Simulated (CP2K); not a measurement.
# NSF3 (thiazyl trifluoride) at PM6, part 2 of 2

CP2K 2026.2. Earlier steps stand in the parts before.

**3. The distorted shape, same level**

Input file molecule.inp:

```
&GLOBAL
  PROJECT molecule
  RUN_TYPE ENERGY_FORCE
  PRINT_LEVEL MEDIUM
&END

&FORCE_EVAL
  METHOD Quickstep
  &DFT
    ! Quickstep
    &QS
      METHOD PM6
      EPS_DEFAULT 1.0E-10
      &SE
        &COULOMB
          CUTOFF [angstrom] 50
          RC_RANGE [angstrom] 0
        &END
        &EXCHANGE
          CUTOFF [angstrom] 50
          RC_RANGE [angstrom] 0
        &END
      &END
    &END
    ! cluster boundary conditions
    &POISSON
      PERIODIC NONE
      POISSON_SOLVER ANALYTIC
    &END
    &SCF
      SCF_GUESS ATOMIC
      EPS_SCF 1.0E-06
      MAX_SCF 150
      ADDED_MOS 4
      &DIAGONALIZATION
        ALGORITHM STANDARD
      &END
      &MIXING
        METHOD DIRECT_P_MIXING
        ALPHA 0.4
      &END
    &END
    ! extra output
    &PRINT
      &MOMENTS
        PERIODIC F
        REFERENCE COM
        MAX_MOMENT 1
      &END
      &MO ON
        ENERGIES T
        OCCUPATION_NUMBERS T
        NDIGITS 6
        &EACH
          QS_SCF 0
        &END
        ADD_LAST NUMERIC
      &END
      &HIRSHFELD OFF
      &END
    &END
  &END
  &SUBSYS
    &CELL
      ABC 14.3 14.3 14.6
      PERIODIC NONE
    &END
    &COORD
      N     -0.277827     0.002878     1.605649
      S     -0.025302     0.086744     0.180285
      F      1.056819    -0.999477    -0.355076
      F     -1.202889    -0.231716    -1.001282
      F      0.441328     1.295177    -0.444029
    &END
    &TOPOLOGY
      &CENTER_COORDINATES
      &END
    &END
  &END
  ! extra output
  &PRINT
    &FORCES ON
    &END
  &END
&END
```

Started as:

```bash
$ OMP_NUM_THREADS=1 cp2k.psmp molecule.inp > molecule.out
```

What it wrote:

```text
CP2K| version string:                                       CP2K version 2026.2
 CP2K| Input file name                                              molecule.inp

 GLOBAL| Basis set file name                                           BASIS_SET
 GLOBAL| Potential file name                                           POTENTIAL
 GLOBAL| Coordinate file name                                      __STD_INPUT__
 GLOBAL| Method name                                                        CP2K
 GLOBAL| Project name                                                   molecule
 GLOBAL| Run type                                                   ENERGY_FORCE
 GLOBAL| FFT library                                                       FFTW3
 GLOBAL| Diagonalization library                                       ScaLAPACK
 GLOBAL| Global print level                                               MEDIUM
 GLOBAL| Total number of message passing processes                             1
 GLOBAL| Number of threads for this process                                    1
 GLOBAL| CPU model name                          AMD EPYC 9R45 96-Core Processor

 CELL| Volume [angstrom^3]:                                          2985.554000
 CELL| Vector a [angstrom]:      14.300     0.000     0.000   |a| =    14.300000
 CELL| Vector b [angstrom]:       0.000    14.300     0.000   |b| =    14.300000
 CELL| Vector c [angstrom]:       0.000     0.000    14.600   |c| =    14.600000
 CELL| Angle (b,c), alpha [degree]:                                    90.000000
 CELL| Angle (a,c), beta  [degree]:                                    90.000000
 CELL| Angle (a,b), gamma [degree]:                                    90.000000
 CELL| Numerically orthorhombic:                                             YES
 CELL| Periodicity                                                          NONE

 GENERATE|  Preliminary Number of Bonds generated:                             0
 GENERATE|  Achieved consistency in connectivity generation.

                                   2008 - 2015

 SEMIEMPIRICAL|                             Coulomb Integral cutoff/taper values
 SEMIEMPIRICAL| Cutoff [a.u.]                                             94.486
 SEMIEMPIRICAL| Taper  [a.u.]                                             94.486
 SEMIEMPIRICAL| Range  [a.u.]                                              0.000

 SEMIEMPIRICAL|                            Exchange Integral cutoff/taper values
 SEMIEMPIRICAL| Cutoff [a.u.]                                             94.486
 SEMIEMPIRICAL| Taper  [a.u.]                                             94.486
 SEMIEMPIRICAL| Range  [a.u.]                                              0.000

 ATOMIC KIND INFORMATION

  1. Atomic kind: N                                     Number of atoms:       1

     Orbital Basis Set                                           Nitrogen_STO-6G

       Number of orbital shell sets:                                           2
       Number of orbital shells:                                               2
       Number of primitive Cartesian functions:                               12
       Number of Cartesian basis functions:                                    4
       Number of spherical basis functions:                                    4
       Norm type:                                                              2

     AE Potential information for                                       Nitrogen
       Gaussian exponent of the core charge distribution:               3.555556
       Electronic configuration (s p d ...):                       2   3   0   0

  2. Atomic kind: S                                     Number of atoms:       1

     Orbital Basis Set                                             Sulfur_STO-6G

       Number of orbital shell sets:                                           3
       Number of orbital shells:                                               3
       Number of primitive Cartesian functions:                               18
       Number of Cartesian basis functions:                                   10
       Number of spherical basis functions:                                    9
       Norm type:                                                              2

     AE Potential information for                                         Sulfur
       Gaussian exponent of the core charge distribution:               1.922338
       Electronic configuration (s p d ...):                       2   4   0   0

  3. Atomic kind: F                                     Number of atoms:       3

     Orbital Basis Set                                           Fluorine_STO-6G

       Number of orbital shell sets:                                           2
       Number of orbital shells:                                               2
       Number of primitive Cartesian functions:                               12
       Number of Cartesian basis functions:                                    4
       Number of spherical basis functions:                                    4
       Norm type:                                                              2

     AE Potential information for                                       Fluorine
       Gaussian exponent of the core charge distribution:               3.858025
       Electronic configuration (s p d ...):                       2   5   0   0

 MOLECULE KIND INFORMATION

 All atoms are their own molecule, skipping detailed information

 TOTAL NUMBERS AND MAXIMUM NUMBERS

  Total number of            - Atomic kinds:                                   3
                             - Atoms:                                          5
                             - Shell sets:                                    11
                             - Shells:                                        11
                             - Primitive Cartesian functions:                 66
                             - Cartesian basis functions:                     26
                             - Spherical basis functions:                     25

  Maximum angular momentum of the orbital basis functions:                     2

 MODULE QUICKSTEP: ATOMIC COORDINATES IN ANGSTROM

   Atom Kind Element         X             Y             Z       Z(eff)     Mass
      1    1 N     7      6.945208      7.005028      8.603466   5.0000  14.0067
      2    2 S    16      7.197733      7.088894      7.178102   6.0000  32.0650
      3    3 F     9      8.279854      6.002673      6.642741   7.0000  18.9984
      4    3 F     9      6.020146      6.770434      5.996535   7.0000  18.9984
      5    3 F     9      7.664363      8.297327      6.553788   7.0000  18.9984

 SCF PARAMETERS         Density guess:                                    ATOMIC
                        --------------------------------------------------------
                        max_scf:                                             150
                        max_scf_history:                                       0
                        max_diis:                                              4
                        --------------------------------------------------------
                        eps_scf:                                        1.00E-06
                        eps_scf_history:                                0.00E+00
                        eps_diis:                                       1.00E-01
                        eps_eigval:                                     1.00E-05
                        --------------------------------------------------------
                        level_shift [a.u.]:                             0.000000
                        added MOs                                         4    0
                        --------------------------------------------------------
                        Mixing method:                           DIRECT_P_MIXING
                        --------------------------------------------------------
                        No outer SCF

 PW_GRID| Information for grid number                                          1
 PW_GRID| Cutoff [a.u.]                                                      1.0
 PW_GRID| spherical cutoff:                                                   NO
 PW_GRID|   Bounds   1             -7       7                Points:          15
 PW_GRID|   Bounds   2             -7       7                Points:          15
 PW_GRID|   Bounds   3             -7       7                Points:          15
 PW_GRID| Volume element (a.u.^3)   5.970         Volume (a.u.^3)     20147.5173
 PW_GRID| Grid span                                                    FULLSPACE

 POISSON| Solver                                                        ANALYTIC
 POISSON| Periodicity                                                       NONE

 Extrapolation method: initial_guess

 Number of electrons:                                                         32
 Number of occupied orbitals:                                                 16
 Number of molecular orbitals:                                                20

 Number of orbital functions:                                                 25
 Number of independent orbital functions:                                     25

 SCF WAVEFUNCTION OPTIMIZATION

  Step     Update method      Time    Convergence         Total energy    Change
  ------------------------------------------------------------------------------
     1 P_Mix/Diag. 0.40E+00    0.0     1.01737975       -60.7813752252 -6.08E+01
     2 P_Mix/Diag. 0.40E+00    0.0     0.56318992       -62.1380314656 -1.36E+00
     3 P_Mix/Diag. 0.40E+00    0.0     0.34566846       -63.0750706393 -9.37E-01
     4 P_Mix/Diag. 0.40E+00    0.0     0.25842720       -63.7084616340 -6.33E-01
     5 P_Mix/Diag. 0.40E+00    0.0     0.17914957       -64.1222687237 -4.14E-01
     6 P_Mix/Diag. 0.40E+00    0.0     0.11860655       -64.3862927765 -2.64E-01
     7 P_Mix/Diag. 0.40E+00    0.0     0.10143348       -64.5523697683 -1.66E-01
     8 P_Mix/Diag. 0.40E+00    0.0     0.08721420       -64.6560242814 -1.04E-01
     9 DIIS/Diag.  0.82E-02    0.0     0.19502126       -64.7204924611 -6.45E-02
    10 P_Mix/Diag. 0.40E+00    0.0     0.00279376       -64.8285807608 -1.08E-01
    11 DIIS/Diag.  0.39E-03    0.0     0.00526608       -64.8285954900 -1.47E-05
    12 DIIS/Diag.  0.63E-03    0.0     0.00244027       -64.8286400521 -4.46E-05
    13 DIIS/Diag.  0.97E-03    0.0     0.00129602       -64.8286273288  1.27E-05
    14 DIIS/Diag.  0.90E-03    0.0     0.00067297       -64.8286293017 -1.97E-06
    15 DIIS/Diag.  0.10E-02    0.0     0.00671633       -64.8286231421  6.16E-06
    16 DIIS/Diag.  0.43E-04    0.0     0.00008592       -64.8286488837 -2.57E-05
    17 DIIS/Diag.  0.19E-04    0.0     0.00008190       -64.8286489178 -3.41E-08
    18 DIIS/Diag.  0.62E-05    0.0     0.00002366       -64.8286489341 -1.63E-08
    19 DIIS/Diag.  0.21E-05    0.0     0.00001495       -64.8286489355 -1.43E-09
    20 DIIS/Diag.  0.77E-06    0.0     0.00000213       -64.8286489357 -1.72E-10
    21 DIIS/Diag.  0.58E-06    0.0     0.00000308       -64.8286489357 -1.46E-11
    22 DIIS/Diag.  0.15E-06    0.0     0.00000097       -64.8286489357 -8.70E-12

  *** SCF run converged in    22 steps ***

  Core-core repulsion energy [eV]:                           2440.19367617472835
  Core Hamiltonian energy [eV]:                             -2968.75122523645496
  Two-electron integral energy [eV]:                        -2471.03940405994854
  Electronic energy [eV]:                                   -4204.27092726642968

  Total energy [eV]:                                        -1764.07725109170065

  Atomic reference energy [eV]:                              1761.40417927672115
  Heat of formation [kcal/mol]:                               -61.64250533136204

 MO| EIGENVALUES AND OCCUPATION NUMBERS
 MO|
 MO|  Index      Eigenvalue [a.u.]        Eigenvalue [eV]             Occupation
 MO|      1              -1.610162             -43.814729               2.000000
 MO|      2              -1.516574             -41.268074               2.000000
 MO|      3              -1.488211             -40.496283               2.000000
 MO|      4              -1.147887             -31.235604               2.000000
 MO|      5              -0.848718             -23.094799               2.000000
 MO|      6              -0.709865             -19.316415               2.000000
 MO|      7              -0.705447             -19.196190               2.000000
 MO|      8              -0.658993             -17.932121               2.000000
 MO|      9              -0.630498             -17.156720               2.000000
 MO|     10              -0.617174             -16.794158               2.000000
 MO|     11              -0.611699             -16.645182               2.000000
 MO|     12              -0.601426             -16.365641               2.000000
 MO|     13              -0.582581             -15.852832               2.000000
 MO|     14              -0.477730             -12.999687               2.000000
 MO|     15              -0.415657             -11.310615               2.000000
 MO|     16              -0.408555             -11.117350               2.000000
 MO|     17              -0.071240              -1.938546               0.000000
 MO|     18               0.041110               1.118654               0.000000
 MO|     19               0.052976               1.441557               0.000000
 MO|     20               0.113169               3.079491               0.000000
 MO| Sum:                                                              32.000000
 MO| E(Fermi):           -0.408555 a.u.        -11.117350 eV
 MO| Band gap:            0.337315 a.u.          9.178804 eV

 POPULATION ANALYSIS

  # Atom   Element   Kind        Atomic population                    Net charge
       1      N         1                 5.845453                     -0.845453
       2      S         2                 4.002845                      1.997155
       3      F         3                 7.397580                     -0.397580
       4      F         3                 7.430555                     -0.430555
       5      F         3                 7.323567                     -0.323567
 # Total charge                          32.000000                      0.000000

 SE_DIPOLE| Dipole type                                             non-periodic
 SE_DIPOLE| Moment [a.u.]          -0.34924352      -0.45715688       1.03374946
 SE_DIPOLE| Moment [Debye]         -0.88768840      -1.16197677       2.62752879
 SE_DIPOLE| Derivative [a.u.]       0.00000000       0.00000000       0.00000000

 ENERGY| Total FORCE_EVAL ( QS ) energy [hartree]            -64.828648935716899

 FORCES| Atomic forces [hartree/bohr]
 FORCES|   Atom     x               y               z               |f|
 FORCES|      1  2.27975336E-03  5.39016307E-03 -5.20621591E-02   5.23900710E-02
 FORCES|      2 -3.80699611E-02 -6.09776415E-02  7.24110445E-02   1.02034083E-01
 FORCES|      3 -1.22394763E-02  1.94218304E-02 -1.00465391E-02   2.50588352E-02
 FORCES|      4  3.24432270E-02  9.07707389E-03  2.17310795E-02   4.00898499E-02
 FORCES|      5  1.55864570E-02  2.70885741E-02 -3.20334259E-02   4.47534229E-02
 FORCES| Sum    -1.11022302E-16  5.27355937E-16  7.77156117E-16
 FORCES| Total atomic force                                       9.45728220E-16

 MEMORY| Estimated peak process memory [MiB]                                 188

 -------------------------------------------------------------------------------
 ----                             MULTIGRID INFO                            ----
 -------------------------------------------------------------------------------
 total grid count     :          1806              cutoff [a.u.]            1.00

 -------------------------------------------------------------------------------
 -                                                                             -
 -                                T I M I N G                                  -
 -                                                                             -
 -------------------------------------------------------------------------------
 SUBROUTINE                       CALLS  ASD         SELF TIME        TOTAL TIME
                                MAXIMUM       AVERAGE  MAXIMUM  AVERAGE  MAXIMUM
 CP2K                                 1  1.0    0.004    0.004    0.041    0.041
 qs_forces                            1  2.0    0.000    0.000    0.032    0.032
 qs_energies                          1  3.0    0.000    0.000    0.031    0.031
 scf_env_do_scf                       1  4.0    0.000    0.000    0.029    0.029
 scf_env_do_scf_inner_loop           22  5.0    0.001    0.001    0.029    0.029
 qs_scf_new_mos                      22  6.0    0.000    0.000    0.021    0.021
 calculate_dm_sparse                 22  7.0    0.000    0.000    0.012    0.012
 cp_dbcsr_plus_fm_fm_t               22  8.0    0.000    0.000    0.012    0.012
 dbcsr_multiply_generic              22  9.0    0.001    0.001    0.009    0.009
 rebuild_ks_matrix                   23  6.9    0.000    0.000    0.006    0.006
 build_se_fock_matrix                23  7.9    0.000    0.000    0.006    0.006
 qs_ks_update_qs_env                 22  6.0    0.000    0.000    0.006    0.006
 make_m2s                            44 10.0    0.000    0.000    0.005    0.005
 build_fock_matrix_coulomb           23  8.9    0.001    0.001    0.004    0.004
 qs_init_subsys                       1  2.0    0.001    0.001    0.004    0.004
 -------------------------------------------------------------------------------

 -------------------------------------------------------------------------------
```

Run time: 0.88 s. Hardware: 1 thread of AMD EPYC 9R45 (Zen 5), shared host; peak memory 0.19 GiB.

**4. Results**

This closing draws on all 2 parts.

At PM6:

| quantity | value |
| --- | --- |
| first shape: total energy | -64.84430 Eh |
| first shape: dipole moment | 1.76 D |
| first shape: HOMO energy | -11.78 eV |
| first shape: LUMO energy | -1.92 eV |
| first shape: HOMO–LUMO gap | 9.86 eV |
| first shape: heat of formation at this unrelaxed shape | -71.5 kcal/mol |
| first shape: largest force on an atom | 1.287 eV/Å |
| distorted shape: total energy | -64.82865 Eh |
| distorted shape: dipole moment | 3.01 D |
| distorted shape: HOMO energy | -11.12 eV |
| distorted shape: LUMO energy | -1.94 eV |
| distorted shape: HOMO–LUMO gap | 9.18 eV |
| distorted shape: heat of formation at this unrelaxed shape | -61.6 kcal/mol |
| distorted shape: largest force on an atom | 5.247 eV/Å |
| energy change with the atoms displaced | 0.426 eV |

In words: With the atoms displaced the energy rises by 0.43 eV (41.1 kJ/mol). The first shape isn't relaxed at this level, so the change isn't measured from a minimum. The largest force (first shape) is 1.29 eV/Å: the shape isn't a stationary point for this species at this level.
